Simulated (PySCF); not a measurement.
# Simulated absorption spectrum

Species: nitrosyl chloride, ClNO.
SMILES: `O=NCl`

Method: TDDFT wB97X-D/def2-SVPD, vertical, gas phase, core orbitals frozen in the response in PySCF 2.14.0, density-fitted response routines. Geometry: GFN2-xTB; no solvent, vibrations or thermal averaging.

Broadening: Gaussians 0.4 eV wide at half height, area fixed by f = 4.319×10⁻⁹ ∫ε dν̃. The width is an assumption, not a result. The curve ends short of the highest state used, and states not computed would add to its high-energy end.

```csv
E (eV),ε (L mol⁻¹ cm⁻¹)
2.03,0
2.22,1
2.40,6
2.59,14
2.77,11
2.96,2
3.14,0
3.33,0
3.51,0
3.70,0
3.88,0
4.07,0
4.25,0
4.44,1
4.62,7
4.81,25
4.99,26
5.17,9
5.36,1
5.54,1
5.73,28
5.91,343
6.10,1431
6.28,1762
6.47,689
6.65,316
6.84,3560
7.02,16764
7.21,25517
7.39,11980
7.58,1595
7.76,74
7.95,1
8.13,0
8.32,5
8.50,33
```

**Question.** Locate the maxima and give the states behind the curve.

**Answer.** 471 nm (2.63 eV), ε about 15, made up of S1 (100%); 253 nm (4.91 eV), ε about 30, made up of S3 (100%); 199 nm (6.22 eV), ε about 1900, made up of S4 (99%); 173 nm (7.18 eV), ε about 26000, made up of S6 (100%) (ε in L mol⁻¹ cm⁻¹; maxima over ε = 5, shares over 10%). At its high-energy end, 8.50 eV, the curve is still rising (ε about 33, from S7 and S8). The states used: S1 2.63 eV (f 0.0002); S2 4.44 eV (f 0.0000); S3 4.91 eV (f 0.0004); S4 6.22 eV (f 0.027); S5 6.50 eV (f 0.0008); S6 7.18 eV (f 0.385); S7 8.66 eV (f 0.0005); S8 9.10 eV (f 0.081).

**Question.** What would ε be at 7.18 eV, the highest of these maxima, with half the width (0.2 eV)?

**Answer.** About 51900 L mol⁻¹ cm⁻¹ against 26000, a factor of about 2.00; a lone state at its own centre would give exactly 2.

**Question.** On this curve, what absorbance would a 10⁻⁵ mol/L sample give at 254 nm over a 1 cm path?

**Answer.** 254 nm is 4.881 eV, where ε is about 29 L mol⁻¹ cm⁻¹, so A = ε c l ≈ 0.00029 (Beer–Lambert, with the gas-phase spectrum and the assumed width).

**Question.** Coming from long wavelengths, where does ε first pass 100 L mol⁻¹ cm⁻¹?

**Answer.** At about 213 nm (5.81 eV), 3.18 eV above S1.

Time: 2.2 s wall. Hardware: one thread, Arm Neoverse V1, on a shared host.
